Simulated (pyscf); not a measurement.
# Proton transfer, then hydride transfer, over one saddle: methanol (H₃C–OH) + C⁻≡CH -> formaldehyde (H₂C=O) + HC⁻=CH₂

Gas phase, singlet surface, charge -1. Bonds broken: C1–H3, O2–H8. Bonds formed: H3–C6, C6–H8. PySCF, gas phase, ωB97X-D3(BJ)/def2-SVPD geometries. MP2 and CC: frozen core, UHF for open shells. ΔMP2 is the change of the MP2 total energy from the triple- to the quadruple-zeta basis.

Transition state (Å):

```xyz
9

C      0.5343     0.4036    -0.6135
O      1.6509     0.4326     0.0031
H     -0.4793     0.2297     0.2279
H      0.1388     1.3488    -1.0766
H      0.2925    -0.4773    -1.2691
C     -0.7776     0.0628     1.5470
C     -1.9529    -0.0885     2.0300
H      0.2855     0.1210     1.8375
H     -2.8852    -0.1060     1.4586
```

One imaginary mode, 972i cm⁻¹; descent along it reached the two sides named, in the forms told below.

| bond | change | reactant side (Å) | saddle | product side |
|---|---|---|---|---|
| C1–H3 | breaks | 1.107 | 1.329 | 2.561 |
| O2–H8 | breaks | 1.031 | 2.308 | 5.4 |
| H3–C6 | forms | 2.8 | 1.363 | 1.120 |
| C6–H8 | forms | 1.725 | 1.104 | 1.104 |

Electronic energies relative to the separated reactants (kJ/mol):

| level | barrier | reaction energy | reverse barrier |
|---|---|---|---|
| ωB97X-D3(BJ)/def2-TZVPD | 67.5 | +42.9 | 24.5 |
| PBE/def2-TZVPD | -18.0 | +30.5 | -48.5 |
| r²SCAN/def2-TZVPD | -1.4 | +41.0 | -42.4 |
| B3LYP-D3(BJ)/def2-TZVPD | 25.4 | +38.3 | -12.9 |
| PBE0-D3(BJ)/def2-TZVPD | 21.5 | +40.0 | -18.5 |
| M06-2X/def2-TZVPD | 66.4 | +58.9 | 7.6 |
| ωB97M-D3(BJ)/def2-TZVPD | 70.2 | +46.9 | 23.3 |
| HF/def2-TZVPD | 166.5 | +51.3 | 115.2 |
| MP2/def2-QZVPPD | 64.1 | +62.0 | 2.0 |
| CCSD/def2-TZVPPD | 89.1 | +52.3 | 36.8 |
| CCSD(T)/def2-TZVPPD | 64.7 | +50.9 | 13.8 |
| CCSD(T)/def2-TZVPPD + ΔMP2(QZVPPD) | 67.5 | +52.6 | 14.9 |

With CCSD(T)/def2-TZVPPD + ΔMP2(QZVPPD) energies and thermal terms (ideal gas, 1 atm, RRHO with modes under 100 cm⁻¹ raised to 100, one conformer, R ln 2 for rigid chiral ones), in kJ/mol:

```tsv
T (K)	ΔH‡	ΔG‡	ΔH	ΔG
298	52.6	94.5	+43.2	+42.0
600	52.7	137.0	+40.7	+41.9
900	54.9	178.8	+39.2	+42.8
1200	57.7	219.6	+38.5	+44.2
```

On the reactant side the descent ends in a bound adduct, 88.0 kJ/mol under the separated species and 155.5 kJ/mol under the saddle at ωB97X-D3(BJ)/def2-TZVPD. On the product side the descent ends in a bound adduct, 52.6 kJ/mol under the separated species and 77.1 kJ/mol under the saddle at ωB97X-D3(BJ)/def2-TZVPD. At PBE, r²SCAN the saddle lies under the separated reactants, which points to a path from their complex (located at ωB97X-D3(BJ) alone). At PBE, r²SCAN, B3LYP-D3(BJ), PBE0-D3(BJ) the saddle lies under the separated products, which points to a path from their complex (located at ωB97X-D3(BJ) alone), and parting the products costs more than the saddle. One saddle was located; it need not be the lowest between these sides. For the separated species, the CCSD(T) − MP2 part came from the unnamed code, without density fitting, on the same reference.
